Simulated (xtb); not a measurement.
Here is a job for xtb.
```
$ xtb mol.xyz --gfn 0 --chrg -1 --uhf 0 --json

# file mol.xyz
2

S     -0.00000000    -0.00000000    -0.07826331
H      0.00000000     0.00000000     1.25221295
```

**Question.** Predict the HOMO-LUMO gap from xtb with GFN0-xTB.

**Answer.** 6.76 eV

**Question.** What is the computed partial charges in atom order (GFN0-xTB)?

**Answer.** S1 -0.89, H2 -0.11

**Question.** Estimate the total energy that GFN0-xTB returns for this input.

**Answer.** -5.2525 Eh
